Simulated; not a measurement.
Stretching the S1–H2 bond in H2S (SMILES S) (multiplicity 1 held, fragments rigid). Energies count from the point at 1.343 Å.
Geometry at that point (charge 0, multiplicity 1):
```xyz
3

S     -0.0004     0.1031     0.0000
H     -0.9673    -0.8283     0.0000
H      0.9732    -0.8214     0.0000
```

Restricted levels (R-, RO-) in cc, def2 and unpolarised 6-31G sets keep to the state of the molecule at rest. Unrestricted levels (U-) break spin symmetry where that is lower. Full CI gives the lowest state of the spin. Levels need not reach the same state.

Cores are frozen in the correlated methods.

Codes used: unnamed code (Gaussian basis) for Hartree–Fock, density functionals and correlated methods.

The comparison value is 71.25 kcal/mol (FCI/6-31G). Full CI is exact for the correlated electrons in its own basis alone.

Q: Order these levels by the size of their error in the energy at R = 4.296 Å, against full CI in the same basis, smallest first: U-CCSD/6-31G, R-MP2/6-31G, R-HF/6-31G, U-SCS-MP2/6-31G, U-MP2/6-31G. Give each level's value less the comparison value.

A: U-CCSD/6-31G (-0.15 kcal/mol), U-SCS-MP2/6-31G (-1.53 kcal/mol), U-MP2/6-31G (-2.91 kcal/mol), R-MP2/6-31G (19.26 kcal/mol), R-HF/6-31G (103.70 kcal/mol)

Doubts at one or more of the structures used: a spin-contaminated determinant (U-CCSD/6-31G, U-SCS-MP2/6-31G, U-MP2/6-31G); a restricted determinant that unrestricted orbitals would lower (R-MP2/6-31G, R-HF/6-31G).

The program is an electronic-structure code.
